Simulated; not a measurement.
PdS2 (Pbca, No. 61), treated with PBE (PAW).

Numerical settings: plane-wave cutoff 500 eV, scalar-relativistic PAW data made under PBE.

Computed at the level's own relaxed cell.

**Question.** Estimate the volume per atom that the calculation returns.

**Answer.** 
* **volume per atom**: 22.48 Å³/atom

Note: the volume lies 18 % above that of the published cell; the cell has widely spaced layers and the level no dispersion term, so their spacing and the moduli can rest on weak binding.

Computed values are for the static lattice.

The result took very roughly 15 core-minutes.

The program is a first-principles code.
